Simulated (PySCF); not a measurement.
Compound: C3H7O (doublet state).
Z-matrix (Å and degrees, GFN2-xTB geometry), rows numbered from 1:
```
C 
C   1  1.4859
C   2  1.4878  1  121.27
O   2  1.3840  1  114.52  3  -153.48
H   1  1.0980  2  112.12  3    67.10
H   1  1.0886  2  110.42  3   -53.04
H   1  1.0869  2  109.40  3  -173.38
H   3  1.0877  2  109.84  1    41.53
H   3  1.1001  2  112.35  1   -78.13
H   3  1.0918  2  111.01  1   161.50
H   4  0.9628  2  109.28  1   171.66
```

The hyperfine couplings belong to this conformer and change with its torsions.

Identity: `C[C](C)O` [radical].

Method used: PySCF, UKS B3LYP, pcH-1 on C H O, non-relativistic, mean-field spin-orbit, GIAO. The structure is a single GFN2-xTB conformer in the gas phase; no vibrational or solvent corrections. A GFN2-xTB geometry isn't a minimum of the functional, and hyperfine couplings can be far from their values at a DFT geometry. The SCF solution wasn't tested for stability.

(1) Predict the first-order ENDOR lines of H5 (×6) and H11 under fast tumbling at B = 341.6 mT (X band).

(2) Which pairs are centred on the nuclear Larmor frequency, and which on half the coupling?

(3) At what field would the lower line of H5 (×6) fall to zero frequency?

Results:

(1) For S = 1/2 in fast tumbling each set of equivalent nuclei gives two lines, ν± = |νn ± a/2| to first order, with νn = g_N μN B/h and μN/h = 7.62259 MHz/T.

| nuclei | isotope | g_N | νn (MHz) | a_iso (MHz) | lower line (MHz) | upper line (MHz) |
| --- | --- | --- | --- | --- | --- | --- |
| H5 (×6) | 1H | 5.5857 | 14.54 | 58.81 | 14.86 | 43.95 |
| H11 | 1H | 5.5857 | 14.54 | -10.38 | 9.35 | 19.74 |

(2) Centred on νn, since |a| < 2νn: H11. Centred on |a|/2 and split by 2νn: H5 (×6).

(3) Where νn = |a|/2, that is B = 29.41 MHz/(5.5857 × 7.62259 MHz/T) = 691 mT, as far as first order holds there.

Class means assume fast exchange of nuclei equivalent by connectivity; if that motion is slow, each nucleus keeps its own coupling. The six 1H nuclei of mean +58.8 MHz run from 16.5 to 122.6 MHz in the frozen geometry.

Largest spin populations (Mulliken): C2 (+0.85), O4 (+0.11), H9 (+0.08) and H5 (+0.07). No atom but C2 exceeds +0.15. The positive populations add up to 1.14 and the negative ones to -0.14, together 2S = 1. The angles at C2 add up to 354.5°, so it is nearly planar.

The PySCF run behind this (11 atoms in its input) took 14 s of wall time on one thread of Arm Neoverse V2, with a peak memory of 0.65 GiB. The host was shared, so the time is rough.
